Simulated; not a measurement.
Gas-phase enthalpy of formation at 298 K, by the atomisation route, of CC/C=C(\C)CC (SMILES; C7H14, (E)-3-methylhex-3-ene). Each molecule is optimised on its own at B3LYP-D3(BJ)/def2-TZVP, one conformer each, not searched for the lowest. Correlated levels leave the core frozen unless marked. UHF or UKS for open shells. No spin-orbit coupling. No relativistic terms. Basis-set limits of correlation are two-point, X^-3; Hartree-Fock from the larger set. [CCSD(T)-MP2]/basis is that difference in the basis named. Thermal terms are rigid-rotor harmonic-oscillator values from B3LYP-D3(BJ) frequencies at 298.15 K and 1 atm. 1 Eh = 627.5095 kcal/mol.

```json
[
 {"species": "CC/C=C(\\C)CC", "count": "1", "E, RI-MP2/CBS(aug-cc-pVTZ,aug-cc-pVQZ)+[CCSD(T)-MP2]/aug-cc-pVTZ (Eh)": "-274.79150", "E, PBE/def2-TZVPD (Eh)": "-274.86348", "measured ΔHf at 0 K (kcal/mol)": "-", "H(298) - H(0) of the element (kcal/mol)": "-"},
 {"species": "C atom", "count": "7", "E, RI-MP2/CBS(aug-cc-pVTZ,aug-cc-pVQZ)+[CCSD(T)-MP2]/aug-cc-pVTZ (Eh)": "-37.79159", "E, PBE/def2-TZVPD (Eh)": "-37.79605", "measured ΔHf at 0 K (kcal/mol)": "169.98", "H(298) - H(0) of the element (kcal/mol)": "0.25"},
 {"species": "H atom", "count": "14", "E, RI-MP2/CBS(aug-cc-pVTZ,aug-cc-pVQZ)+[CCSD(T)-MP2]/aug-cc-pVTZ (Eh)": "-0.49995", "E, PBE/def2-TZVPD (Eh)": "-0.49962", "measured ΔHf at 0 K (kcal/mol)": "51.63", "H(298) - H(0) of the element (kcal/mol)": "1.01"}
]
```

Molecule: zero-point energy 121.05, H(298) - H(0) 6.55 kcal/mol. The route leaves out scalar relativity and anharmonic zero-point terms, the atoms' spin-orbit terms, and in the frozen-core level the core correlation. Atomic data: G2/97 table in ASE.

Measured: -18.4 kcal/mol (CRC Handbook, as tabulated in the package chemicals). This is an older compilation, not checked against later work.

Task: Work out De, D0 and ΔHf at 0 and 298 K at both levels, and their errors against the measured value.

Result: 
The atoms' values sum to 1912.68 (0 K) and 15.89 (thermal), in kcal/mol.
- RI-MP2/CBS(aug-cc-pVTZ,aug-cc-pVQZ)+[CCSD(T)-MP2]/aug-cc-pVTZ: De = 2040.08; D0 = 2040.08 - 121.05 = 1919.03; ΔHf(0 K) = 1912.68 - 1919.03 = -6.35; ΔHf(298 K) = -6.35 + 6.55 - 15.89 = -15.69; error +2.7.
- PBE/def2-TZVPD: De = 2068.55; D0 = 2068.55 - 121.05 = 1947.50; ΔHf(0 K) = 1912.68 - 1947.50 = -34.82; ΔHf(298 K) = -34.82 + 6.55 - 15.89 = -44.16; error -25.8.
